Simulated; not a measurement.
The gradient vanishes at this geometry of AlH3.

```xyz
4

Al     0.0000     0.0000     0.0000
H      0.6572    -0.4347     1.3705
H     -0.3218     1.5233    -0.2743
H     -0.3355    -1.0886    -1.0962
```
Charge 0, spin multiplicity 1.

Minimum or saddle, according to frozen-core CCSD(T)/def2-TZVP, restricted as run?

Minimum. Harmonic wavenumbers (cm⁻¹): 719, 805, 805, 1953, 1962, 1962. No other multiplicity that converged ends lower.
